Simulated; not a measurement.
Geometry (Å), basis def2-TZVP:
```xyz
6

C     -0.36774     0.00621     0.03178
O      0.91771    -0.44083    -0.41176
H     -0.50791    -0.06341     1.07471
H     -1.07127    -0.64418    -0.48751
H     -0.51316     1.05047    -0.30329
H      1.55969     0.06870     0.05231
```

Output of a run of the program:

```
WARN dft: RAYON_NUM_THREADS=1 ignored (pool sized by the plan → 1); use --threads N
Functional definition: B3LYP
integrals: 0.01 GiB planned
507 factors; their error is unknown
mean field: 0.22 GiB planned
mean field evaluation 1: about -3137.3484 eV, gradient 3.5e1 eV
mean field evaluation 2: about -3133.6560 eV, gradient 4.5e1 eV
mean field evaluation 4: about -3143.4586 eV, gradient 2.8e0 eV
mean field evaluation 8: about -3143.4912 eV, gradient 2.8e-1 eV
mean field evaluation 16: about -3143.4914 eV, gradient 1.9e-4 eV
mean field -3143.49140100 eV, -115.5211782518 hartree, gradient 3.4e-5 eV, S^2 2.003640; 0 other end points of the search recorded, 0 dependent functions left out
the calculation of the forces begins
reference -3143.49160124 eV, -115.5211856105 hartree; 10, 8 occupied and 76, 78 virtual orbitals, 507 factors
relax step   1: F+E_penalty+E_count = -3143.57611651 eV  Δ(F+E_penalty+E_count) = +0.000e0 eV  max|allowed force component| = 4.566e0 eV/Å  Δτ_max = 0.0000 Å  (32 SCF iters, accepted)
these checks for a lower state are left out or cut short: starts, cluster_reference, orbital_swaps, neighbouring_geometries, increment
integrals: 0.01 GiB planned
507 factors; their error is unknown
mean field: 0.22 GiB planned
mean field -3144.08576153 eV, -115.5430205982 hartree, gradient 9.6e-6 eV, S^2 2.003797; 0 other end points of the search recorded, 0 dependent functions left out
the calculation of the forces begins
reference -3144.08596783 eV, -115.5430281799 hartree; 10, 8 occupied and 76, 78 virtual orbitals, 507 factors
relax step   2: F+E_penalty+E_count = -3144.17024958 eV  Δ(F+E_penalty+E_count) = -5.941e-1 eV  max|allowed force component| = 2.843e0 eV/Å  Δτ_max = 0.0690 Å  (37 SCF iters, accepted)
these checks for a lower state are left out or cut short: starts, cluster_reference, orbital_swaps, neighbouring_geometries, increment
integrals: 0.01 GiB planned
507 factors; their error is unknown
mean field: 0.22 GiB planned
mean field evaluation 32: about -3144.6363 eV, gradient 2.3e-1 eV
mean field -3144.63647346 eV, -115.5632588886 hartree, gradient 1.8e-5 eV, S^2 2.004260; 0 other end points of the search recorded, 0 dependent functions left out
the calculation of the forces begins
reference -3144.63668202 eV, -115.5632665530 hartree; 10, 8 occupied and 76, 78 virtual orbitals, 507 factors
relax step   3: F+E_penalty+E_count = -3144.72230530 eV  Δ(F+E_penalty+E_count) = -5.521e-1 eV  max|allowed force component| = 2.602e0 eV/Å  Δτ_max = 0.1289 Å  (40 SCF iters, accepted)
these checks for a lower state are left out or cut short: starts, cluster_reference, orbital_swaps, neighbouring_geometries, increment
integrals: 0.01 GiB planned
507 factors; their error is unknown
mean field: 0.22 GiB planned
mean field -3145.36975759 eV, -115.5902065834 hartree, gradient 1.3e-5 eV, S^2 2.005581; 0 other end points of the search recorded, 0 dependent functions left out
the calculation of the forces begins
reference -3145.36997349 eV, -115.5902145173 hartree; 10, 8 occupied and 76, 78 virtual orbitals, 507 factors
relax step   4: F+E_penalty+E_count = -3145.46770452 eV  Δ(F+E_penalty+E_count) = -7.454e-1 eV  max|allowed force component| = 1.387e0 eV/Å  Δτ_max = 0.1986 Å  (42 SCF iters, accepted)
these checks for a lower state are left out or cut short: starts, cluster_reference, orbital_swaps, neighbouring_geometries, increment
integrals: 0.01 GiB planned
507 factors; their error is unknown
mean field: 0.22 GiB planned
mean field -3145.67068907 eV, -115.6012656112 hartree, gradient 2.4e-5 eV, S^2 2.005773; 0 other end points of the search recorded, 0 dependent functions left out
the calculation of the forces begins
reference -3145.67089472 eV, -115.6012731687 hartree; 10, 8 occupied and 76, 78 virtual orbitals, 507 factors
relax step   5: F+E_penalty+E_count = -3145.76747696 eV  Δ(F+E_penalty+E_count) = -2.998e-1 eV  max|allowed force component| = 5.304e-1 eV/Å  Δτ_max = 0.1992 Å  (58 SCF iters, accepted)
these checks for a lower state are left out or cut short: starts, cluster_reference, orbital_swaps, neighbouring_geometries, increment
integrals: 0.01 GiB planned
507 factors; their error is unknown
[...]
mean field: 0.22 GiB planned
mean field -3145.79601134 eV, -115.6058711195 hartree, gradient 1.1e-5 eV, S^2 2.004701; 0 other end points of the search recorded, 0 dependent functions left out
the calculation of the forces begins
reference -3145.79622322 eV, -115.6058789062 hartree; 10, 8 occupied and 76, 78 virtual orbitals, 507 factors
relax step   8: F+E_penalty+E_count = -3145.88441190 eV  Δ(F+E_penalty+E_count) = -2.023e-2 eV  max|allowed force component| = 1.564e-1 eV/Å  Δτ_max = 0.1999 Å  (51 SCF iters, accepted)
these checks for a lower state are left out or cut short: starts, cluster_reference, orbital_swaps, neighbouring_geometries, increment
integrals: 0.01 GiB planned
507 factors; their error is unknown
mean field: 0.22 GiB planned
mean field evaluation 96: about -3145.7862 eV, gradient 1.2e-2 eV
mean field -3145.78620372 eV, -115.6055106962 hartree, gradient 8.0e-6 eV, S^2 2.004815; 0 other end points of the search recorded, 0 dependent functions left out
the calculation of the forces begins
reference -3145.78641631 eV, -115.6055185087 hartree; 10, 8 occupied and 76, 78 virtual orbitals, 507 factors
relax step   9: F+E_penalty+E_count = -3145.87472479 eV  Δ(F+E_penalty+E_count) = +9.687e-3 eV  max|allowed force component| = 3.853e-1 eV/Å  Δτ_max = 0.0491 Å  (51 SCF iters, rejected (line search))
these checks for a lower state are left out or cut short: starts, cluster_reference, orbital_swaps, neighbouring_geometries, increment
integrals: 0.01 GiB planned
507 factors; their error is unknown
mean field: 0.22 GiB planned
mean field -3145.79859156 eV, -115.6059659410 hartree, gradient 1.0e-5 eV, S^2 2.004641; 0 other end points of the search recorded, 0 dependent functions left out
the calculation of the forces begins
reference -3145.79880407 eV, -115.6059737507 hartree; 10, 8 occupied and 76, 78 virtual orbitals, 507 factors
relax step  10: F+E_penalty+E_count = -3145.88662148 eV  Δ(F+E_penalty+E_count) = -2.210e-3 eV  max|allowed force component| = 3.782e-2 eV/Å  Δτ_max = 0.0239 Å  (51 SCF iters, accepted)
these checks for a lower state are left out or cut short: starts, cluster_reference, orbital_swaps, neighbouring_geometries, increment
integrals: 0.01 GiB planned
507 factors; their error is unknown
mean field: 0.22 GiB planned
mean field evaluation 128: about -3145.8012 eV, gradient 5.6e-6 eV
mean field -3145.80117081 eV, -115.6060607266 hartree, gradient 5.6e-6 eV, S^2 2.004505; 0 other end points of the search recorded, 0 dependent functions left out
the calculation of the forces begins
reference -3145.80138456 eV, -115.6060685817 hartree; 10, 8 occupied and 76, 78 virtual orbitals, 507 factors
relax step  11: F+E_penalty+E_count = -3145.88828227 eV  Δ(F+E_penalty+E_count) = -1.661e-3 eV  max|allowed force component| = 4.531e-2 eV/Å  Δτ_max = 0.0561 Å  (52 SCF iters, accepted)
these checks for a lower state are left out or cut short: starts, cluster_reference, orbital_swaps, neighbouring_geometries, increment
integrals: 0.01 GiB planned
507 factors; their error is unknown
mean field: 0.22 GiB planned
mean field -3145.80324089 eV, -115.6061368006 hartree, gradient 3.7e-6 eV, S^2 2.004372; 0 other end points of the search recorded, 0 dependent functions left out
the calculation of the forces begins
reference -3145.80345636 eV, -115.6061447190 hartree; 10, 8 occupied and 76, 78 virtual orbitals, 507 factors
relax step  12: F+E_penalty+E_count = -3145.88936909 eV  Δ(F+E_penalty+E_count) = -1.087e-3 eV  max|allowed force component| = 5.727e-2 eV/Å  Δτ_max = 0.0637 Å  (56 SCF iters, accepted)
these checks for a lower state are left out or cut short: starts, cluster_reference, orbital_swaps, neighbouring_geometries, increment
integrals: 0.01 GiB planned
507 factors; their error is unknown
mean field: 0.22 GiB planned
mean field -3145.80431646 eV, -115.6061763273 hartree, gradient 3.0e-6 eV, S^2 2.004311; 0 other end points of the search recorded, 0 dependent functions left out
the calculation of the forces begins
reference -3145.80453256 eV, -115.6061842688 hartree; 10, 8 occupied and 76, 78 virtual orbitals, 507 factors
relax step  13: F+E_penalty+E_count = -3145.88991482 eV  Δ(F+E_penalty+E_count) = -5.457e-4 eV  max|allowed force component| = 2.971e-2 eV/Å  Δτ_max = 0.0427 Å  (53 SCF iters, accepted)
these checks for a lower state are left out or cut short: starts, cluster_reference, orbital_swaps, neighbouring_geometries, increment
integrals: 0.01 GiB planned
507 factors; their error is unknown
mean field: 0.22 GiB planned
mean field evaluation 160: about -3145.8050 eV, gradient 2.1e-1 eV
mean field -3145.80511875 eV, -115.6062058107 hartree, gradient 2.1e-6 eV, S^2 2.004272; 0 other end points of the search recorded, 0 dependent functions left out
the calculation of the forces begins
reference -3145.80533515 eV, -115.6062137633 hartree; 10, 8 occupied and 76, 78 virtual orbitals, 507 factors
relax step  14: F+E_penalty+E_count = -3145.89028953 eV  Δ(F+E_penalty+E_count) = -3.747e-4 eV  max|allowed force component| = 2.750e-2 eV/Å  Δτ_max = 0.0528 Å  (52 SCF iters, accepted)
these checks for a lower state are left out or cut short: starts, cluster_reference, orbital_swaps, neighbouring_geometries, increment
integrals: 0.01 GiB planned
507 factors; their error is unknown
mean field: 0.22 GiB planned
mean field -3145.80518527 eV, -115.6062082554 hartree, gradient 1.3e-6 eV, S^2 2.004291; 0 other end points of the search recorded, 0 dependent functions left out
the calculation of the forces begins
reference -3145.80540181 eV, -115.6062162131 hartree; 10, 8 occupied and 76, 78 virtual orbitals, 507 factors
relax step  15: F+E_penalty+E_count = -3145.89051299 eV  Δ(F+E_penalty+E_count) = -2.235e-4 eV  max|allowed force component| = 3.767e-2 eV/Å  Δτ_max = 0.0258 Å  (51 SCF iters, accepted)
these checks for a lower state are left out or cut short: starts, cluster_reference, orbital_swaps, neighbouring_geometries, increment
integrals: 0.01 GiB planned
507 factors; their error is unknown
mean field: 0.22 GiB planned
mean field evaluation 192: about -3145.8050 eV, gradient 1.7e-5 eV
mean field -3145.80500814 eV, -115.6062017461 hartree, gradient 1.7e-6 eV, S^2 2.004332; 0 other end points of the search recorded, 0 dependent functions left out
the calculation of the forces begins
reference -3145.80522504 eV, -115.6062097170 hartree; 10, 8 occupied and 76, 78 virtual orbitals, 507 factors
relax step  16: F+E_penalty+E_count = -3145.89070029 eV  Δ(F+E_penalty+E_count) = -1.873e-4 eV  max|allowed force component| = 3.547e-2 eV/Å  Δτ_max = 0.0340 Å  (52 SCF iters, accepted)
these checks for a lower state are left out or cut short: starts, cluster_reference, orbital_swaps, neighbouring_geometries, increment
integrals: 0.01 GiB planned
507 factors; their error is unknown
mean field: 0.22 GiB planned
mean field -3145.80483423 eV, -115.6061953550 hartree, gradient 2.0e-6 eV, S^2 2.004348; 0 other end points of the search recorded, 0 dependent functions left out
the calculation of the forces begins
reference -3145.80505100 eV, -115.6062033210 hartree; 10, 8 occupied and 76, 78 virtual orbitals, 507 factors
relax step  17: F+E_penalty+E_count = -3145.89075938 eV  Δ(F+E_penalty+E_count) = -5.909e-5 eV  max|allowed force component| = 1.627e-2 eV/Å  Δτ_max = 0.0128 Å  (52 SCF iters, accepted)
these checks for a lower state are left out or cut short: starts, cluster_reference, orbital_swaps, neighbouring_geometries, increment
integrals: 0.01 GiB planned
507 factors; their error is unknown
mean field: 0.22 GiB planned
mean field -3145.80481248 eV, -115.6061945555 hartree, gradient 2.2e-6 eV, S^2 2.004346; 0 other end points of the search recorded, 0 dependent functions left out
the calculation of the forces begins
reference -3145.80502923 eV, -115.6062025211 hartree; 10, 8 occupied and 76, 78 virtual orbitals, 507 factors
relax step  18: F+E_penalty+E_count = -3145.89077275 eV  Δ(F+E_penalty+E_count) = -1.337e-5 eV  max|allowed force component| = 8.132e-3 eV/Å  Δτ_max = 0.0027 Å  (44 SCF iters, accepted)
these checks for a lower state are left out or cut short: starts, cluster_reference, orbital_swaps, neighbouring_geometries, increment
integrals: 0.01 GiB planned
507 factors; their error is unknown
mean field: 0.22 GiB planned
mean field evaluation 224: about -3145.8048 eV, gradient 2.7e-5 eV
mean field -3145.80480894 eV, -115.6061944256 hartree, gradient 1.7e-6 eV, S^2 2.004345; 0 other end points of the search recorded, 0 dependent functions left out
the calculation of the forces begins
reference -3145.80502576 eV, -115.6062023935 hartree; 10, 8 occupied and 76, 78 virtual orbitals, 507 factors
relax step  19: F+E_penalty+E_count = -3145.89077469 eV  Δ(F+E_penalty+E_count) = -1.944e-6 eV  max|allowed force component| = 1.091e-3 eV/Å  Δτ_max = 0.0016 Å  (44 SCF iters, accepted)
integrals: 0.01 GiB planned
507 factors; their error is unknown
mean field: 0.22 GiB planned
mean field evaluation 256: about -3145.8048 eV, gradient 5.6e-5 eV
mean field -3145.80480894 eV, -115.6061944256 hartree, gradient 1.7e-6 eV, S^2 2.004345; 3 other end points of the search recorded, 0 dependent functions left out
the calculation of the forces begins
reference -3145.80502576 eV, -115.6062023935 hartree; 10, 8 occupied and 76, 78 virtual orbitals, 507 factors
Total energy: -3145.89099151 eV, -115.6093615764 hartree
Atom 0 at    -0.531929    -0.092901    -0.108882 Å, force     0.000376    -0.000733    -0.000824 eV/Å
Atom 1 at     0.576748    -0.486776    -0.797256 Å, force     0.000432    -0.000293    -0.000093 eV/Å
Atom 2 at    -0.361136    -0.005269     0.972842 Å, force     0.000148     0.000027     0.000672 eV/Å
Atom 3 at    -1.419546    -0.700287    -0.332474 Å, force    -0.000385    -0.000101     0.000266 eV/Å
Atom 4 at    -0.752069     0.931185    -0.470573 Å, force    -0.000465     0.001091    -0.000099 eV/Å
Atom 5 at     2.505266     0.331014     0.692573 Å, force    -0.000106     0.000009     0.000077 eV/Å
Dipole moment:    -0.384029     0.153243     0.173603 e Å
```

Q: Write an input that produces this run.

A: Several could match; the one computed here: 
Input:
```yaml
crystal:
  periodic: [false, false, false]
  atoms:
    - {symbol: C, position_ang: [-0.36773712, 0.00620528, 0.03177549]}
    - {symbol: O, position_ang: [0.91771414, -0.44082516, -0.41176213]}
    - {symbol: H, position_ang: [-0.50790734, -0.06341101, 1.07471196]}
    - {symbol: H, position_ang: [-1.07126878, -0.64418174, -0.48750787]}
    - {symbol: H, position_ang: [-0.51315755, 1.05047352, -0.30329447]}
    - {symbol: H, position_ang: [1.55968982, 0.06870401, 0.05230826]}
basis:
  gaussian:
    orbitals: def2-TZVP
hamiltonian:
  xc: b3lyp
  dispersion: d3bj
magnetization: {spin_polarized: true, initial_magnetization: 2}
relax: {f_tol: 0.002, max_steps: 150}
```
